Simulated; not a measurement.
## CdCO₃, first-principles data

CdCO3:
```
CdCO3
1.0
    2.49919     1.44291     5.54600
   -2.49919     1.44291     5.54600
    0.00000    -2.88582     5.54600
Cd C O
2 2 6
Cartesian
  0.00000   0.00000   0.00000
  0.00000   0.00000   8.31899
  0.00000   0.00000   4.15950
  0.00000   0.00000  12.47849
 -1.20356   1.44291   9.70549
 -0.64782  -1.76377   9.70549
  1.85138   0.32086   9.70549
  1.20356  -1.44291   6.93249
  0.64782   1.76377   6.93249
 -1.85138  -0.32086   6.93249
```

Space group R-3c (No. 167); conventional cell a = b = 4.9984 Å, c = 16.6380 Å, α = β = 90.00°, γ = 120.00°.

Method: PBE (plane waves, PAW). The cell and atoms are relaxed at this level. Other levels are named where they apply.

### Cell and energy

- Volume per atom: 12.00 Å³
- Density: 4.77 g/cm³
- Formation energy from the elements (no fitted shifts): -129 kJ/mol of atoms

### Electronic structure

* **Band gap**: 2.64 eV (indirect)
* **Valence-band maximum**: at F
* **Conduction-band minimum**: at Γ
* **Smallest direct gap on the standard path**: 3.61 eV
* **Electron effective mass**: 0.43, 0.43, 1.6 mₑ (principal values)
* **Hole effective mass**: 0.81, 4.0, 5.2 mₑ (principal values)

### Mechanics

* **Bulk modulus (Birch–Murnaghan fit)**: 83.7 GPa
* **Pressure derivative B′**: 4.5

Measured values beside these (the calculation is for a static lattice, so differences also hold thermal and zero-point effects unless the basis says static lattice):

| quantity | measured | PBE | basis and source |
|---|---|---|---|
| ΔH_f (eV/atom) | -1.56 | -1.34 | room temperature; 298 K; as given in CRC Handbook of Chemistry and Physics, Standard Thermodynamic Properties of Chemical Substances |

The workflow started from an entry of the Crystallography Open Database (COD). Its standing as an ambient phase is unchecked. The PBE relaxation kept the symmetry of its start; its stability against distortions is not shown here. The references are the lowest solids computed at this level, not always the standard phases (solids in place of the gases). Scalar-relativistic: spin–orbit coupling is off unless named, which matters more the heavier the elements.

Potentials: the later of the program's two PAW sets.
